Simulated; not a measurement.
Input (PBE0/def2-TZVP):

Input:
```yaml
crystal:
  periodic: [false, false, false]
  atoms:
    - {symbol: C, position_ang: [-0.24585069, -0.34108038, 1.22837570]}
    - {symbol: N, position_ang: [-0.18927909, 0.50905008, 0.02327978]}
    - {symbol: C, position_ang: [0.24394995, -0.21855779, -1.14733787]}
    - {symbol: H, position_ang: [0.75943835, -0.40606839, 1.70778042]}
    - {symbol: H, position_ang: [-0.90844575, 0.14663035, 1.96438018]}
    - {symbol: H, position_ang: [0.42185334, 1.33248557, 0.10013528]}
    - {symbol: H, position_ang: [1.23256580, -0.71731054, -1.04485805]}
    - {symbol: H, position_ang: [0.30621961, 0.45653183, -2.02146417]}
    - {symbol: H, position_ang: [-0.47527326, -1.01779037, -1.35515913]}
basis:
  gaussian:
    orbitals: def2-TZVP
hamiltonian:
  xc: {name: PBE0}
total_charge: -1
```

End of the output:

```
WARN dft: RAYON_NUM_THREADS=4 ignored (pool sized by the plan → 4); use --threads N
Functional definition: PBE0
integrals: 0.03 GiB planned
779 factors; their error is unknown
mean field: 0.41 GiB planned
mean field evaluation 1: about -3652.8289 eV, gradient 3.6e1 eV
mean field evaluation 2: about -3644.4800 eV, gradient 6.0e1 eV
mean field evaluation 4: about -3656.1669 eV, gradient 3.4e0 eV
mean field evaluation 8: about -3656.1936 eV, gradient 3.4e-2 eV
mean field evaluation 16: about -3656.1849 eV, gradient 3.5e-5 eV
mean field -3656.18488337 eV, -134.3623162128 hartree, gradient 3.5e-5 eV, S^2 0.000000; 0 other end points of the search recorded, 0 dependent functions left out
reference -3656.18490815 eV, -134.3623171235 hartree; 13, 13 occupied and 116, 116 virtual orbitals, 779 factors
Total energy: -3656.18490815 eV, -134.3623171235 hartree
```
